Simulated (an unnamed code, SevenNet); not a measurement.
# How the equilibrium lattice constant a of 1T (CdI2-type) PdTe2 moves with the method

No measured value is used here.

```csv
level (code),value (Å)
SevenNet-l3i5 (SevenNet),4.110
LDA (unnamed code),4.009
PBE (unnamed code),4.102
rVV10 (unnamed code),?
PBE0 (unnamed code),4.059
```

Problem. What belongs in the gaps?

Solution. 
- rVV10 (unnamed code), value (Å): 4.137

LDA, PBE, PBE0: the cell comes from a level without a dispersion term, which matters for the spacing of layers, chains or molecules. Cutoffs and k meshes differ between the levels. The unnamed code's density-functional and Hartree–Fock values are scalar-relativistic unless marked +SOC, with PAW data made under PBE.

Machine-learned potentials (SevenNet-l3i5) are trained on DFT data, which may include these solids.
